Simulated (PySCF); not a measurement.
Where does propargylamine take a proton?

Parent: propargylamine, `C#CCN` (C3H5N). Numbering: `[CH:1]#[C:2][CH2:3][NH2:4]`

These are calculated values, ωB97X-D3(BJ)/def2-TZVP in PySCF (grid level 2) at geometries from PBE0-D3(BJ)/def2-SVP. Thermal corrections: PBE0-D3(BJ)/def2-SVP frequencies, unscaled, ideal gas at 298.15 K and 1 bar, quasi-RRHO entropy.

| site | product | PA / eV | GB / eV |
| --- | --- | --- | --- |
| N4 (amine nitrogen) | `C#CC[NH3+]` | 9.27 | 8.95 |

PA is −ΔH and GB is −ΔG of B + H⁺ → BH⁺ in the gas phase. Sites whose products fell apart, merged with another or lost in a GFN2-xTB screen aren't listed.

In water the product from N4 is solvated 2.90 eV more strongly than the parent (electrostatics only).

In cyclohexane the product from N4 is solvated 1.45 eV more strongly than the parent (electrostatics only).

Measured values (NIST Chemistry WebBook, evaluated or the median of agreeing entries): proton affinity (−ΔH) 887 kJ/mol (computed 895, difference 7); gas-phase basicity (−ΔG) 854 kJ/mol (computed 863, difference 10).

Run with `OMP_NUM_THREADS=1 python redox_run.py task.json out` on 1 thread of AMD EPYC 7R43 64-Core, a shared host. Structures, frequencies and single points: 8.7 min of wall time.

Differences come from unrounded values, so a last digit can differ from that of the printed terms.
